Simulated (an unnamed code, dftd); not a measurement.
Reaction: CH5ClOSi (SMILES OC[SiH2]Cl) → CH3O (SMILES O[CH2], doublet) + SiH2Cl (SMILES [SiH2]Cl, doublet) (the C-Si bond breaks)
Each species at its own B3LYP-D3(BJ)/def2-TZVP minimum (unnamed code), one conformer.

Wanted: bond dissociation energy (enthalpy at 298 K, B3LYP-D3(BJ) rigid-rotor harmonic-oscillator terms), in kcal/mol. Radicals and triplets start from unrestricted determinants; spin-orbit coupling is neglected. Cores are frozen in correlated methods. Rows without X2C or -DK are non-relativistic. CBS(X,Y): correlation extrapolated as X^-3, Hartree-Fock from the larger set. A bracket is a step between two methods taken in the basis named. The functionals are non-relativistic, so their misses hold any scalar relativity. Double hybrids freeze cores in their MP2 part. '+ core + X2C': CCSD(T) terms for core correlation (cc-pwCVTZ, 1s frozen past Ne) and scalar relativity (cc-pVTZ-DK).

```json
[
 {"level": "HF/cc-pV(Q+d)Z", "program": "unnamed code", "bond dissociation energy (kcal/mol)": "54.0", "difference against the last row": "-26.0"},
 {"level": "r2SCAN/def2-TZVPD", "program": "unnamed code", "bond dissociation energy (kcal/mol)": "71.0", "difference against the last row": "-9.0"},
 {"level": "PBE0-D4/def2-TZVPD", "program": "unnamed code + dftd4", "bond dissociation energy (kcal/mol)": "74.7", "difference against the last row": "-5.3"},
 {"level": "B2GP-PLYP/def2-TZVPD", "program": "unnamed code", "bond dissociation energy (kcal/mol)": "75.6", "difference against the last row": "-4.4"},
 {"level": "MP2/CBS(cc-pV(T+d)Z,cc-pV(Q+d)Z)", "program": "unnamed code", "bond dissociation energy (kcal/mol)": "83.2", "difference against the last row": "3.2"},
 {"level": "CCSD(T)/cc-pV(T+d)Z", "program": "unnamed code", "bond dissociation energy (kcal/mol)": "77.4", "difference against the last row": "-2.6"},
 {"level": "CCSD(T)/CBS(cc-pV(T+d)Z,cc-pV(Q+d)Z)", "program": "unnamed code", "bond dissociation energy (kcal/mol)": "79.9", "difference against the last row": "-0.1"},
 {"level": "CCSDT(Q)/cc-pV(D+d)Z", "program": "unnamed code", "bond dissociation energy (kcal/mol)": "73.3", "difference against the last row": "-6.7"},
 {"level": "CCSD(T)/CBS(cc-pV(T+d)Z,cc-pV(Q+d)Z) + [CCSDT(Q) - CCSD(T)]/cc-pV(D+d)Z + core + X2C", "program": "unnamed code", "bond dissociation energy (kcal/mol)": "80.0", "difference against the last row": "0.0"}
]
```
